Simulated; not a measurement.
N–CH$_{2}$⁺, triplet in cc-pVDZ: errors against UCCSDT(Q)

Geometry: that of the N–CH2, quartet, kept fixed.

```yaml
atoms:
  - { symbol: N, position_ang: [-0.0315, 0.0000, 0.7755] }
  - { symbol: C, position_ang: [0.0708, 0.0000, -0.7036] }
  - { symbol: H, position_ang: [-0.2030, -0.9302, -1.1965] }
  - { symbol: H, position_ang: [-0.2030, 0.9302, -1.1966] }
```

Basis cc-pVDZ. Correlated methods freeze the noble-gas cores, which leaves 10 electrons in 36 orbitals. R marks a restricted (for open shells ROHF) determinant, U an unrestricted one. Active spaces: valence = (10e, 10o) chosen from the atoms' valence shells.

Full CI isn't at hand for all of this; UCCSDT(Q) serves as the reference, and is uncertain by about the last step of the cluster series. The frozen core follows each run's orbitals, which can shift R against U totals by a few meV.

For open shells CISD is restricted-active-space CI with the open shells as a complete middle space.

The UHF ⟨S²⟩ is 2.013 and the T1 diagnostic (RCCSD) is 0.0437. The largest doubles amplitude (RCCSD) is 0.048 and the T1 diagnostic (UCCSD) is 0.0426.

| level | E − E(RHF) (eV) |
| --- | --- |
| UHF | -0.1748 |
| RMP2 | -5.7040 |
| UMP2 | -5.6821 |
| RCCSD | -6.7481 |
| UCCSD | -6.7521 |
| RCCSD(T) | -6.9472 |
| UCCSD(T) | -6.9474 |

Task: Estimate how far UCCSDT(Q) in cc-pVDZ lies from RCCSD(T). The table doesn't fix it; the size of (T) and the diagnostics are the guide.

Result: UCCSDT(Q) in cc-pVDZ lies 1.95 mEh below RCCSD(T), which is 27 % of the (T) step (-7.32 mEh). T1 is raised, and the rest is a large part of (T). The miss exceeds 1 kcal/mol.

The other levels:

```
                   level  E − E(UCCSDT(Q)) (mEh)  share of correlation (%)  wall time
                    CISD                   24.71                     90.39      1.5 s
                 BCCD(T)                    2.09                     99.19      1.5 s
                  RCCSDT                    0.59                     99.77          –
                  UCCSDT                    0.55                     99.79          –
               RCCSDT(Q)                    0.16                     99.94       19 s
  CASSCF (valence space)                  152.38                     40.77          –
  NEVPT2 (valence space)                   31.01                     87.95      4.9 s
  MRCISD (valence space)                    7.78                     96.98          –
MRCISD+Q (valence space)                    0.65                     99.75      7.5 s
```

The correlation energy at UCCSDT(Q), counted from RHF, is -7.000 eV. That run took 17 s on 1 thread of Arm Neoverse V2, shared host.

Times hold each run's SCF and search for its determinant on a shared host, so for small cases they say little of a method's own cost; they ran on 1 thread of Arm Neoverse V2.

Natural occupations of CASSCF (valence space) about the gap: 1.985 1.977 1.975 1.941 1.002 0.985 0.065 0.031 0.020 0.018; effectively unpaired electrons, Σ n²(2−n)², 2.04.
